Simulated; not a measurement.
Input file:

```yaml
crystal:
  periodic: [false, false, false]
  atoms:
    - {symbol: Li, position_ang: [0.000000, 0.000000, 4.608100]}
    - {symbol: Mg, position_ang: [0.000000, 0.000000, -1.430900]}
    - {symbol: H, position_ang: [0.000000, 0.000000, -3.177200]}
basis:
  gaussian: {orbitals: 6-31G, point_charges: [{charge: -1.00, position_ang: [2.882, -0.774, -0.337]}]}
magnetization: {spin_polarized: true, initial_magnetization: 0}
hamiltonian: {xc: {name: r2SCAN}, pseudopotentials: {relativity: none}}
correlation: {method: ccsdt, electrons: outside_noble_gas}
accuracy: high
output: {forces: true}
```

```sh
$ dft run in.yaml --threads 1 --pin off --events-out ev --progress --plain --max-ram 2393MiB
```

Question: Roughly how long does this take on 1 thread of Arm Neoverse V2, shared host, and how much host memory?

Answer: 17 s wall and 0.26 GiB.

```
503 factors; integrals over basis functions are off by at most 3.6e-9 eV
mean field evaluation 1: about -5658.2453 eV, gradient 8.9e0 eV
mean field evaluation 2: about -5658.2401 eV, gradient 8.9e0 eV
mean field evaluation 4: about -5661.0694 eV, gradient 4.0e0 eV
mean field evaluation 8: about -5661.0694 eV, gradient 4.0e0 eV
mean field evaluation 16: about -5661.7830 eV, gradient 1.6e-4 eV
mean field evaluation 32: about -5659.0865 eV, gradient 4.2e0 eV
mean field evaluation 64: about -5650.6778 eV, gradient 4.7e0 eV
mean field -5662.40399626 eV, -208.0895087472 hartree, gradient 6.8e-8 eV, S^2 0.970380; 5 other end points of the search recorded, 0 dependent functions left out
6 core orbitals not correlated: weight in the atoms' cores, before any rotation towards them, 1.000 or more for the frozen orbitals, at most 0.000 for the correlated occupied ones
reference -5648.93922124 eV, -207.5946873920 hartree; 2, 2 occupied and 16, 16 virtual orbitals, 503 factors
second order -0.42727172 eV of doubles, -0.05385710 eV of singles
cycle   1  -0.60361635 eV  change   -1.2e-1 eV  update   4.0e-2
cycle   2  -0.68104707 eV  change   -7.7e-2 eV  update   2.0e-2
cycle   3  -0.68996471 eV  change   -8.9e-3 eV  update   7.6e-3
...
cycle  64  -0.69951845 eV  change   2.2e-11 eV  update  1.6e-10
cycle  65  -0.69951845 eV  change   2.2e-11 eV  update  1.4e-10
cycle  66  -0.69951845 eV  change   1.3e-12 eV  update  1.2e-10
cycle  67  -0.69951845 eV  change  -1.3e-11 eV  update  1.2e-10
cycle  68  -0.69951845 eV  change  -2.1e-11 eV  update  1.1e-10
cycle  69  -0.69951845 eV  change  -3.4e-11 eV  update  1.1e-10
cycle  70  -0.69951845 eV  change  -5.4e-11 eV  update  1.0e-10
cycle  71  -0.69951845 eV  change  -1.1e-10 eV  update  9.6e-11
cycle  72  -0.69951845 eV  change  -1.5e-10 eV  update  8.4e-11
cycle  73  -0.69951845 eV  change  -1.3e-10 eV  update  6.9e-11
WARN: these amplitudes may be one of several solutions (largest doubles amplitude 0.52, level shift 0.00 eV)
the calculation of the forces begins
Total energy: -5649.63873969 eV, -207.6203942208 hartree
Atom 0 at     0.000000     0.000000     4.608100 Å, force     0.021505    -0.005775    -0.088254 eV/Å
Atom 1 at     0.000000     0.000000    -1.430900 Å, force     0.713732    -0.191684     0.809522 eV/Å
Atom 2 at     0.000000     0.000000    -3.177200 Å, force     0.025619    -0.006879    -0.462014 eV/Å
Dipole moment:     0.781904    -0.209990    -0.105554 e Å
```

Forces (eV/Å):
```
Li   0.022 -0.006 -0.088
Mg   0.714 -0.192  0.810
H    0.026 -0.007 -0.462
```

The T1 diagnostic is 0.033.
